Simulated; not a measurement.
**Molecular dynamics of C4H10N, charge +1**

Input:

```yaml
crystal:
  periodic: [false, false, false]
  atoms:
    - { symbol: "N", position_ang: [0.38914, 0.182776, -2.328612] }
    - { symbol: H, position_ang: [1.236197, 0.806341, -2.278817] }
    - { symbol: H, position_ang: [-0.25606, 0.292907, -1.36752] }
    - { symbol: H, position_ang: [0.713215, -0.81178, -2.450882] }
    - { symbol: H, position_ang: [-0.173704, 0.455853, -3.175799] }
    - { symbol: C, position_ang: [-1.253892, 0.618806, -0.219425] }
    - { symbol: C, position_ang: [-0.687813, -0.253716, 0.670159] }
    - { symbol: C, position_ang: [0.390599, 0.090938, 1.615606] }
    - { symbol: C, position_ang: [0.90584, -0.81897, 2.458977] }
    - { symbol: H, position_ang: [-1.052239, 1.690935, -0.129972] }
    - { symbol: H, position_ang: [-2.167385, 0.334208, -0.750495] }
    - { symbol: H, position_ang: [-1.019912, -1.305681, 0.675671] }
    - { symbol: H, position_ang: [0.728494, 1.13319, 1.631249] }
    - { symbol: H, position_ang: [0.563872, -1.861771, 2.464128] }
    - { symbol: H, position_ang: [1.683648, -0.553839, 3.185932] }
total_charge: 1
basis:
  gaussian: { orbitals: STO-3G }
hamiltonian:
  xc: cam_b3lyp
md:
  timestep: 1.0
  n_steps: 264
  ensemble: nvt_langevin
  temperature: 400.0
  initial_velocities: maxwell_boltzmann
  seed: 782716
  friction: 0.005
scf:
  lower_state_search: "off"
```

Run as:

```bash
$ dft run input.yaml --threads 1 --pin off --max-ram 2048MiB --backend cpu --events-out ev --progress --plain --runs-dir out
```

It starts from a relaxed structure.

Output, in part (one step line in 3, the closing report, with atoms numbered from 0):

```
md step     0: t =     0.00 fs  T =   373.3 K  F+E_penalty+E_count = -5719.05607763 eV  E_kin = 0.723856 eV  (13 SCF iters)
md step     3: t =     3.00 fs  T =   204.6 K  F+E_penalty+E_count = -5718.74595831 eV  E_kin = 0.396701 eV  (19 SCF iters)
md step     6: t =     6.00 fs  T =   133.0 K  F+E_penalty+E_count = -5718.62278320 eV  E_kin = 0.257856 eV  (19 SCF iters)
md step     9: t =     9.00 fs  T =   165.9 K  F+E_penalty+E_count = -5718.70053337 eV  E_kin = 0.321704 eV  (19 SCF iters)
md step    12: t =    12.00 fs  T =   186.6 K  F+E_penalty+E_count = -5718.76286797 eV  E_kin = 0.361735 eV  (19 SCF iters)
md step    15: t =    15.00 fs  T =   155.8 K  F+E_penalty+E_count = -5718.69885575 eV  E_kin = 0.302066 eV  (19 SCF iters)
md step    18: t =    18.00 fs  T =   158.1 K  F+E_penalty+E_count = -5718.70408847 eV  E_kin = 0.306579 eV  (19 SCF iters)
md step    21: t =    21.00 fs  T =   159.1 K  F+E_penalty+E_count = -5718.65925764 eV  E_kin = 0.308396 eV  (19 SCF iters)
md step    24: t =    24.00 fs  T =   236.7 K  F+E_penalty+E_count = -5718.75097710 eV  E_kin = 0.459010 eV  (19 SCF iters)
md step    27: t =    27.00 fs  T =   298.2 K  F+E_penalty+E_count = -5718.84917575 eV  E_kin = 0.578271 eV  (19 SCF iters)
md step    30: t =    30.00 fs  T =   225.1 K  F+E_penalty+E_count = -5718.70495516 eV  E_kin = 0.436350 eV  (19 SCF iters)
md step    33: t =    33.00 fs  T =   173.4 K  F+E_penalty+E_count = -5718.63986758 eV  E_kin = 0.336185 eV  (19 SCF iters)
md step    36: t =    36.00 fs  T =   199.7 K  F+E_penalty+E_count = -5718.62360249 eV  E_kin = 0.387137 eV  (20 SCF iters)
md step    39: t =    39.00 fs  T =   245.5 K  F+E_penalty+E_count = -5718.74109425 eV  E_kin = 0.476014 eV  (20 SCF iters)
md step    42: t =    42.00 fs  T =   202.4 K  F+E_penalty+E_count = -5718.65056046 eV  E_kin = 0.392437 eV  (19 SCF iters)
md step    45: t =    45.00 fs  T =   156.3 K  F+E_penalty+E_count = -5718.53757465 eV  E_kin = 0.303072 eV  (19 SCF iters)
md step    48: t =    48.00 fs  T =   241.7 K  F+E_penalty+E_count = -5718.69133719 eV  E_kin = 0.468554 eV  (19 SCF iters)
md step    51: t =    51.00 fs  T =   278.2 K  F+E_penalty+E_count = -5718.74157869 eV  E_kin = 0.539374 eV  (19 SCF iters)
md step    54: t =    54.00 fs  T =   250.6 K  F+E_penalty+E_count = -5718.66014179 eV  E_kin = 0.485814 eV  (19 SCF iters)
md step    57: t =    57.00 fs  T =   195.1 K  F+E_penalty+E_count = -5718.52872247 eV  E_kin = 0.378200 eV  (19 SCF iters)
md step    60: t =    60.00 fs  T =   230.0 K  F+E_penalty+E_count = -5718.57993958 eV  E_kin = 0.446037 eV  (19 SCF iters)
md step    63: t =    63.00 fs  T =   233.1 K  F+E_penalty+E_count = -5718.58672154 eV  E_kin = 0.451986 eV  (19 SCF iters)
md step    66: t =    66.00 fs  T =   212.6 K  F+E_penalty+E_count = -5718.53095509 eV  E_kin = 0.412221 eV  (20 SCF iters)
md step    69: t =    69.00 fs  T =   236.1 K  F+E_penalty+E_count = -5718.56883786 eV  E_kin = 0.457698 eV  (19 SCF iters)
md step    72: t =    72.00 fs  T =   251.7 K  F+E_penalty+E_count = -5718.59263568 eV  E_kin = 0.488031 eV  (19 SCF iters)
md step    75: t =    75.00 fs  T =   312.3 K  F+E_penalty+E_count = -5718.65374774 eV  E_kin = 0.605567 eV  (19 SCF iters)
md step    78: t =    78.00 fs  T =   330.0 K  F+E_penalty+E_count = -5718.65946450 eV  E_kin = 0.639905 eV  (19 SCF iters)
md step    81: t =    81.00 fs  T =   259.0 K  F+E_penalty+E_count = -5718.48184022 eV  E_kin = 0.502204 eV  (19 SCF iters)
md step    84: t =    84.00 fs  T =   206.2 K  F+E_penalty+E_count = -5718.40593958 eV  E_kin = 0.399834 eV  (20 SCF iters)
md step    87: t =    87.00 fs  T =   289.8 K  F+E_penalty+E_count = -5718.55760665 eV  E_kin = 0.561917 eV  (20 SCF iters)
md step    90: t =    90.00 fs  T =   291.3 K  F+E_penalty+E_count = -5718.55908671 eV  E_kin = 0.564740 eV  (19 SCF iters)
md step    93: t =    93.00 fs  T =   232.3 K  F+E_penalty+E_count = -5718.44894199 eV  E_kin = 0.450342 eV  (19 SCF iters)
md step    96: t =    96.00 fs  T =   335.3 K  F+E_penalty+E_count = -5718.65440157 eV  E_kin = 0.650171 eV  (19 SCF iters)
md step    99: t =    99.00 fs  T =   344.1 K  F+E_penalty+E_count = -5718.67297520 eV  E_kin = 0.667092 eV  (19 SCF iters)
md step   102: t =   102.00 fs  T =   278.8 K  F+E_penalty+E_count = -5718.56679629 eV  E_kin = 0.540589 eV  (19 SCF iters)
md step   105: t =   105.00 fs  T =   303.6 K  F+E_penalty+E_count = -5718.63157492 eV  E_kin = 0.588593 eV  (19 SCF iters)
md step   108: t =   108.00 fs  T =   242.8 K  F+E_penalty+E_count = -5718.54602115 eV  E_kin = 0.470760 eV  (19 SCF iters)
md step   111: t =   111.00 fs  T =   181.6 K  F+E_penalty+E_count = -5718.39107298 eV  E_kin = 0.352103 eV  (19 SCF iters)
md step   114: t =   114.00 fs  T =   247.6 K  F+E_penalty+E_count = -5718.49552153 eV  E_kin = 0.480013 eV  (20 SCF iters)
md step   117: t =   117.00 fs  T =   269.9 K  F+E_penalty+E_count = -5718.57640615 eV  E_kin = 0.523269 eV  (19 SCF iters)
md step   120: t =   120.00 fs  T =   237.8 K  F+E_penalty+E_count = -5718.53063237 eV  E_kin = 0.461150 eV  (19 SCF iters)
md step   123: t =   123.00 fs  T =   322.5 K  F+E_penalty+E_count = -5718.66382498 eV  E_kin = 0.625392 eV  (19 SCF iters)
md step   126: t =   126.00 fs  T =   414.4 K  F+E_penalty+E_count = -5718.84969761 eV  E_kin = 0.803402 eV  (19 SCF iters)
md step   129: t =   129.00 fs  T =   352.6 K  F+E_penalty+E_count = -5718.73992053 eV  E_kin = 0.683649 eV  (19 SCF iters)
md step   132: t =   132.00 fs  T =   222.9 K  F+E_penalty+E_count = -5718.53548240 eV  E_kin = 0.432085 eV  (19 SCF iters)
md step   135: t =   135.00 fs  T =   199.1 K  F+E_penalty+E_count = -5718.50317305 eV  E_kin = 0.386107 eV  (19 SCF iters)
md step   138: t =   138.00 fs  T =   166.4 K  F+E_penalty+E_count = -5718.45223535 eV  E_kin = 0.322640 eV  (20 SCF iters)
md step   141: t =   141.00 fs  T =   178.1 K  F+E_penalty+E_count = -5718.46613912 eV  E_kin = 0.345382 eV  (19 SCF iters)
md step   144: t =   144.00 fs  T =   241.3 K  F+E_penalty+E_count = -5718.58802552 eV  E_kin = 0.467920 eV  (19 SCF iters)
md step   147: t =   147.00 fs  T =   251.1 K  F+E_penalty+E_count = -5718.64674035 eV  E_kin = 0.486841 eV  (19 SCF iters)
md step   150: t =   150.00 fs  T =   285.0 K  F+E_penalty+E_count = -5718.74336683 eV  E_kin = 0.552519 eV  (19 SCF iters)
md step   153: t =   153.00 fs  T =   329.9 K  F+E_penalty+E_count = -5718.79403219 eV  E_kin = 0.639658 eV  (19 SCF iters)
md step   156: t =   156.00 fs  T =   275.5 K  F+E_penalty+E_count = -5718.67459076 eV  E_kin = 0.534178 eV  (19 SCF iters)
md step   159: t =   159.00 fs  T =   213.5 K  F+E_penalty+E_count = -5718.54648194 eV  E_kin = 0.414009 eV  (19 SCF iters)
md step   162: t =   162.00 fs  T =   226.0 K  F+E_penalty+E_count = -5718.59353784 eV  E_kin = 0.438183 eV  (19 SCF iters)
md step   165: t =   165.00 fs  T =   245.4 K  F+E_penalty+E_count = -5718.65041224 eV  E_kin = 0.475889 eV  (20 SCF iters)
md step   168: t =   168.00 fs  T =   251.2 K  F+E_penalty+E_count = -5718.67234274 eV  E_kin = 0.487023 eV  (19 SCF iters)
md step   171: t =   171.00 fs  T =   219.5 K  F+E_penalty+E_count = -5718.61063897 eV  E_kin = 0.425570 eV  (19 SCF iters)
md step   174: t =   174.00 fs  T =   219.3 K  F+E_penalty+E_count = -5718.56539570 eV  E_kin = 0.425273 eV  (19 SCF iters)
md step   177: t =   177.00 fs  T =   281.3 K  F+E_penalty+E_count = -5718.69012557 eV  E_kin = 0.545461 eV  (19 SCF iters)
md step   180: t =   180.00 fs  T =   325.5 K  F+E_penalty+E_count = -5718.77810356 eV  E_kin = 0.631022 eV  (19 SCF iters)
md step   183: t =   183.00 fs  T =   270.5 K  F+E_penalty+E_count = -5718.65401678 eV  E_kin = 0.524553 eV  (19 SCF iters)
md step   186: t =   186.00 fs  T =   240.2 K  F+E_penalty+E_count = -5718.59110151 eV  E_kin = 0.465769 eV  (19 SCF iters)
md step   189: t =   189.00 fs  T =   266.0 K  F+E_penalty+E_count = -5718.63329648 eV  E_kin = 0.515686 eV  (20 SCF iters)
md step   192: t =   192.00 fs  T =   241.6 K  F+E_penalty+E_count = -5718.58161449 eV  E_kin = 0.468480 eV  (20 SCF iters)
md step   195: t =   195.00 fs  T =   252.0 K  F+E_penalty+E_count = -5718.63160232 eV  E_kin = 0.488552 eV  (19 SCF iters)
md step   198: t =   198.00 fs  T =   285.6 K  F+E_penalty+E_count = -5718.71528770 eV  E_kin = 0.553713 eV  (19 SCF iters)
md step   201: t =   201.00 fs  T =   303.3 K  F+E_penalty+E_count = -5718.72159079 eV  E_kin = 0.588161 eV  (19 SCF iters)
md step   204: t =   204.00 fs  T =   327.4 K  F+E_penalty+E_count = -5718.76719401 eV  E_kin = 0.634829 eV  (19 SCF iters)
md step   207: t =   207.00 fs  T =   295.9 K  F+E_penalty+E_count = -5718.64491925 eV  E_kin = 0.573627 eV  (20 SCF iters)
md step   210: t =   210.00 fs  T =   244.4 K  F+E_penalty+E_count = -5718.50366817 eV  E_kin = 0.473943 eV  (20 SCF iters)
md step   213: t =   213.00 fs  T =   271.2 K  F+E_penalty+E_count = -5718.54547688 eV  E_kin = 0.525846 eV  (19 SCF iters)
md step   216: t =   216.00 fs  T =   281.2 K  F+E_penalty+E_count = -5718.58658377 eV  E_kin = 0.545171 eV  (20 SCF iters)
md step   219: t =   219.00 fs  T =   224.4 K  F+E_penalty+E_count = -5718.50538590 eV  E_kin = 0.435064 eV  (19 SCF iters)
md step   222: t =   222.00 fs  T =   254.8 K  F+E_penalty+E_count = -5718.55083283 eV  E_kin = 0.494101 eV  (19 SCF iters)
md step   225: t =   225.00 fs  T =   284.4 K  F+E_penalty+E_count = -5718.56708988 eV  E_kin = 0.551471 eV  (19 SCF iters)
md step   228: t =   228.00 fs  T =   275.0 K  F+E_penalty+E_count = -5718.54454039 eV  E_kin = 0.533174 eV  (19 SCF iters)
md step   231: t =   231.00 fs  T =   349.5 K  F+E_penalty+E_count = -5718.66853165 eV  E_kin = 0.677717 eV  (19 SCF iters)
md step   234: t =   234.00 fs  T =   342.2 K  F+E_penalty+E_count = -5718.58598800 eV  E_kin = 0.663525 eV  (19 SCF iters)
md step   237: t =   237.00 fs  T =   286.2 K  F+E_penalty+E_count = -5718.44414994 eV  E_kin = 0.554877 eV  (19 SCF iters)
md step   240: t =   240.00 fs  T =   317.6 K  F+E_penalty+E_count = -5718.51742672 eV  E_kin = 0.615728 eV  (19 SCF iters)
md step   243: t =   243.00 fs  T =   273.3 K  F+E_penalty+E_count = -5718.45959329 eV  E_kin = 0.529851 eV  (19 SCF iters)
md step   246: t =   246.00 fs  T =   254.0 K  F+E_penalty+E_count = -5718.43800272 eV  E_kin = 0.492564 eV  (20 SCF iters)
md step   249: t =   249.00 fs  T =   335.6 K  F+E_penalty+E_count = -5718.62576952 eV  E_kin = 0.650695 eV  (19 SCF iters)
md step   252: t =   252.00 fs  T =   361.4 K  F+E_penalty+E_count = -5718.68889355 eV  E_kin = 0.700808 eV  (19 SCF iters)
md step   255: t =   255.00 fs  T =   321.0 K  F+E_penalty+E_count = -5718.60703400 eV  E_kin = 0.622384 eV  (19 SCF iters)
md step   258: t =   258.00 fs  T =   296.8 K  F+E_penalty+E_count = -5718.60644746 eV  E_kin = 0.575476 eV  (20 SCF iters)
md step   261: t =   261.00 fs  T =   304.1 K  F+E_penalty+E_count = -5718.59130347 eV  E_kin = 0.589544 eV  (19 SCF iters)
md step   264: t =   264.00 fs  T =   255.0 K  F+E_penalty+E_count = -5718.50612107 eV  E_kin = 0.494372 eV  (19 SCF iters)
Total energy: -5718.50624241 eV, -210.1512282660 hartree
Atom 0 at    -0.171180    -0.238477    -2.028564 Å, force     0.751922     0.045309    -1.275125 eV/Å
Atom 1 at     0.375336    -1.091108    -1.736123 Å, force    -0.503032    -0.151652     0.315621 eV/Å
Atom 2 at    -0.405096     0.461247    -1.203735 Å, force     0.108172     0.022969     0.875021 eV/Å
Atom 3 at    -1.126852    -0.463815    -2.397710 Å, force     0.069261    -0.662354    -0.468934 eV/Å
Atom 4 at     0.413955     0.206056    -2.794178 Å, force    -0.457043     0.163390     0.182393 eV/Å
Atom 5 at    -1.079884     1.380016    -0.115920 Å, force     1.755242     1.471757    -0.801260 eV/Å
Atom 6 at    -0.979620     0.506069     0.904928 Å, force     1.682116     0.616417     1.807931 eV/Å
Atom 7 at     0.284409     0.333707     1.778302 Å, force    -1.257475     0.636041    -0.456237 eV/Å
Atom 8 at     0.321372    -0.658834     2.663038 Å, force    -0.540387    -1.224823    -0.318821 eV/Å
Atom 9 at    -0.268386     2.107388    -0.385189 Å, force    -0.360063    -0.713598     0.786698 eV/Å
Atom 10 at    -1.975766     1.656758    -0.631694 Å, force    -1.314386    -0.227101    -0.103771 eV/Å
Atom 11 at    -1.863672    -0.025752     1.294973 Å, force     0.051771    -0.347879    -0.421409 eV/Å
Atom 12 at     1.082094     1.088773     1.847541 Å, force    -0.342256     0.176757    -0.762183 eV/Å
Atom 13 at    -0.472897    -1.433144     2.604412 Å, force     0.480361     0.267933     0.572782 eV/Å
Atom 14 at     1.156845    -0.791714     3.360347 Å, force    -0.124204    -0.073166     0.067295 eV/Å
Dipole moment:     0.102322    -0.443220    -1.688894 e Å
```

The run went to its last step. The mean temperature of the second half is 32 % below the set value. A run of 0.26 ps of so small a system gives no equilibrium averages. Limits of this set-up: minimal basis, the dipole of an ion depends on the origin.

The same pairs are bonded in the first frame and the last. Pairs count as bonded within 1.25 times the sum of covalent radii (0.12 Å more for H–H).

Last frame:

```xyz
15
Properties=species:S:1:pos:R:3
N -0.171 -0.238 -2.029
H 0.375 -1.091 -1.736
H -0.405 0.461 -1.204
H -1.127 -0.464 -2.398
H 0.414 0.206 -2.794
C -1.080 1.380 -0.116
C -0.980 0.506 0.905
C 0.284 0.334 1.778
C 0.321 -0.659 2.663
H -0.268 2.107 -0.385
H -1.976 1.657 -0.632
H -1.864 -0.026 1.295
H 1.082 1.089 1.847
H -0.473 -1.433 2.604
H 1.157 -0.792 3.360
```

The run took 12 min on 1 CPU thread of a shared host.
